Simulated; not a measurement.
# H₂Ge–PH⁺, doublet in cc-pVDZ: errors against UCCSDT(Q)

Geometry: that of the H2Ge–PH, triplet, kept fixed.

```json
{"atom": "Ge", "x (Å)": "-0.0520", "y (Å)": "0.0000", "z (Å)": "0.6839"}
{"atom": "P", "x (Å)": "0.1204", "y (Å)": "0.0000", "z (Å)": "-1.6253"}
{"atom": "H", "x (Å)": "0.6684", "y (Å)": "-1.2476", "z (Å)": "1.2575"}
{"atom": "H", "x (Å)": "0.6683", "y (Å)": "1.2476", "z (Å)": "1.2575"}
{"atom": "H", "x (Å)": "-1.2844", "y (Å)": "0.0000", "z (Å)": "-1.8571"}
```

Basis cc-pVDZ. Only valence electrons are correlated (noble-gas cores and the filled d shells of p-block atoms frozen), which leaves 11 electrons in 41 orbitals. R marks a restricted (for open shells ROHF) determinant, U an unrestricted one. No spin–orbit coupling is included, and no scalar relativity.

Full CI isn't at hand for all of this; UCCSDT(Q) serves as the reference, and is uncertain by the last step of the cluster series or more.

Unrestricted rows (U) aren't spin-pure: their determinants' ⟨S²⟩ exceeds S(S+1) by up to 0.35, so they mix in states of higher spin.

- UHF ⟨S²⟩: 1.098
- T1 diagnostic (RCCSD): 0.0301
- largest doubles amplitude (RCCSD): 0.102
- T1 diagnostic (UCCSD): 0.0568

**Question.** From what is known of these methods and the diagnostics, rank them by the size of their error in total energy against UCCSDT(Q) in cc-pVDZ, smallest first (an estimate: the text doesn't fix the numbers).
A. UCCSD(T)
B. UMP2
C. UCCSDT
D. UHF
E. UCCSD

**Answer.** C (1.5 kJ/mol), A (7.1 kJ/mol), E (26.6 kJ/mol), B (148.7 kJ/mol), D (593.4 kJ/mol).

All errors are against UCCSDT(Q) in cc-pVDZ. Within each family the higher level lies nearer, as is usual though not guaranteed.

Cost: 117 timed runs behind this (inputs of 5 atoms) took 1.1 to 78 s of wall time each (median 7.5 s), on one thread of Arm Neoverse V1. Of these: CCSD(T)/cc-pVDZ (14 runs), 7.5 to 31 s each; CCSDT(Q)/cc-pVDZ (14 runs), 23 to 78 s each. Launch command: `dft run in.yaml --threads 1 --pin off --events-out ev --progress --plain --max-ram 2393MiB`. Each time covers all that its run computed. The hosts were shared, so the times are rough. The program was a development build.
